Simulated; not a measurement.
Consider the substitution at a C–O bond: `C=C(C=N)OC` + `C=C(F)S` → `C=C(F)SC` + `C=C(O)C=N`.

Program: an electronic-structure code. Geometries: PBE0-D4/def2-TZVP. ΔE: electronic, gas phase. CBS: MP2 limit from def2 TZ/QZ plus the TZ coupled-cluster correction, frozen cores. Functionals use def2-TZVPP. HSE06 is defined as in plane-wave codes. One conformer a species, not always the lowest.

`C=C(C=N)OC`:

Z-matrix (Å, degrees):
```
C
O 1 1.419
H 1 1.089 2 106.7
H 1 1.095 2 110.7 3 -119.0
H 1 1.095 2 111.5 3 119.4
C 2 1.366 1 113.9 3 -175.2
C 6 1.472 2 115.9 1 88.1
C 6 1.330 2 121.8 1 -94.7
N 7 1.265 6 125.9 2 4.5
H 7 1.093 6 115.4 2 -176.2
H 8 1.083 6 120.1 2 -177.5
H 8 1.083 6 121.3 2 1.3
H 9 1.024 7 109.3 6 0.6
```

`C=C(F)S`:

```xyz
7

C    -0.181   -0.286   -0.891
C    -0.354    0.352    0.254
F    -1.413    1.147    0.442
S     0.628    0.359    1.706
H     0.671   -0.928   -1.050
H    -0.907   -0.163   -1.684
H     1.556   -0.481    1.224
```

`C=C(F)SC`:

Cartesian coordinates in Å:
```
C -2.058 -0.177 -0.154
C -0.821 0.249 -0.354
F -0.542 1.562 -0.297
S 0.524 -0.757 -0.815
C 1.803 -0.125 0.289
H -2.268 -1.236 -0.147
H -2.866 0.530 -0.011
H 1.959 0.940 0.129
H 2.716 -0.662 0.029
H 1.553 -0.323 1.331
```

`C=C(O)C=N`:

Cartesian coordinates in Å:
```
C -1.046 -0.996 -0.866
C 0.032 -0.334 -0.439
O 1.238 -0.421 -1.017
C -0.026 0.558 0.721
N 1.043 1.150 1.063
H -1.985 -0.873 -0.345
H -1.006 -1.656 -1.722
H 1.816 0.165 -0.493
H -0.991 0.659 1.224
H 0.924 1.749 1.874
```

| level | ΔE (kcal/mol) | difference from CCSD(T)/CBS |
| --- | --- | --- |
| LDA (SPW92) | -23.7 | -3.8 |
| revPBE-D4 | -21.6 | -1.7 |
| BLYP-D4 | -19.9 | 0.0 |
| r2SCAN-D4 | -21.5 | -1.6 |
| PBE0-D4 | -21.5 | -1.6 |
| r2SCAN0-D4 | -21.1 | -1.2 |
| HSE06-D4 | -21.5 | -1.6 |
| BHLYP-D4 | -18.6 | 1.3 |
| CAM-B3LYP-D4 | -19.0 | 0.9 |
| ωB97X-V | -19.2 | 0.7 |
| ωB97M-V | -19.8 | 0.1 |
| B2PLYP | -19.9 | 0.0 |
| PBE-QIDH | -21.1 | -1.2 |
| PBE | -22.5 | -2.6 |
| revPBE | -22.1 | -2.2 |
| BLYP | -20.2 | -0.3 |
| r2SCAN | -21.6 | -1.7 |
| PBE0 | -21.7 | -1.8 |
| r2SCANh | -21.5 | -1.6 |
| r2SCAN0 | -21.2 | -1.3 |
| HSE06 | -21.7 | -1.8 |
| BHLYP | -18.7 | 1.2 |
| CAM-B3LYP | -19.2 | 0.7 |
| LC-ωPBE | -20.7 | -0.8 |
| RPA@PBE/def2-TZVPP | -16.7 | 3.2 |
| HF/def2-SVP | -13.9 | 6.0 |
| MP2/def2-SVP | -18.3 | 1.6 |
| CCSD/def2-SVP | -15.7 | 4.2 |
| CCSD(T)/def2-SVP | -16.2 | 3.7 |
| HF/def2-TZVPP | -15.9 | 4.0 |
| MP2/def2-TZVPP | -20.6 | -0.7 |
| SCS-MP2/def2-TZVPP | -18.8 | 1.1 |
| CCSD/def2-TZVPP | -18.0 | 1.9 |
| CCSD(T)/def2-TZVPP | -18.6 | 1.3 |
| HF/def2-QZVPP | -16.1 | 3.8 |
| MP2/def2-QZVPP | -21.4 | -1.5 |
| SCS-MP2/def2-QZVPP | -19.7 | 0.2 |
| HF/CBS(def2) | -16.1 | 3.8 |
| MP2/CBS(def2) | -21.9 | -2.0 |
| CCSD/CBS(def2) | -19.3 | 0.6 |
| CCSD(T)/CBS | -19.9 | 0 |

Largest T1 diagnostic among the species: 0.013.

In def2-TZVPP, CCSD(T) changes the Hartree–Fock value by −2.7 kcal/mol (the triples alone add −0.6 kcal/mol) and MP2 changes it by −4.6 kcal/mol. At CCSD(T), def2-SVP lies +3.7 kcal/mol from the extrapolated value and def2-TZVPP +1.3 kcal/mol.

CCSD(T)/CBS has its own doubt, a few kJ/mol and more with outer-core shells, so smaller differences from it don't rank the levels.

Wall-clock times of runs on species here (7 to 13 atoms): revPBE-D4/def2-TZVPP single point (4 runs), 1.4 to 2.8 s each; PBE-D4/def2-TZVPP single point (4 runs), 1.9 to 3.3 s each; B3LYP-D4/def2-TZVPP single point (4 runs), 2.7 to 6 s each; r2SCAN-D4/def2-TZVPP single point (4 runs), 3.6 to 6.5 s each; MP2/def2-QZVPP single point (4 runs), 11 to 40 s each; PBE0-D4/def2-TZVP vibrational analysis (4 runs), 66 s to 3.8 min each. They ran on 2 to 4 threads of various Arm Neoverse and Intel Xeon processors. The hosts were shared, and the program was a development build.
